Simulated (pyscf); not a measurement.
Thermochemistry of product channels of O=Mo(=O)=O (SMILES [O]=[Mo](=[O])=[O]) + S=S (SMILES S=S) [triplet] on the triplet surface, in kJ/mol, from ωB97M-D3(BJ)/def2-TZVP energies (ideal gas, 1 atm, RRHO with modes under 100 cm⁻¹ raised to 100, one conformer, R ln 2 for chiral ones without a mode under 150 cm⁻¹). Optimised with ωB97X-D3(BJ)/def2-SVP in PySCF.

```tsv
products	ΔE	ΔH(298 K)	ΔG(298 K)	ΔG(900 K)
O=Mo(=O)=S (SMILES [O]=[Mo](=[O])=[S]) + O=S (SMILES O=S) [triplet]	?	?	?	?
MoO₃S (SMILES [O]=[Mo]1(=[O])[O][S]1) + S (SMILES [S]) [triplet]	+145.7	+146.8	+153.4	+163.1
```

**Question.** Complete the blanks.

**Answer.** 
- O=Mo(=O)=S (SMILES [O]=[Mo](=[O])=[S]) + O=S (SMILES O=S) [triplet], ΔE: +74.6, ΔH(298 K): +74.3, ΔG(298 K): +69.9, ΔG(900 K): +60.5

These are energies of the channels, which say nothing of barriers. Left out: orbital degeneracy and the spin-orbit lowering of S. Elements past Kr carry the def2 core potentials, without spin-orbit coupling.
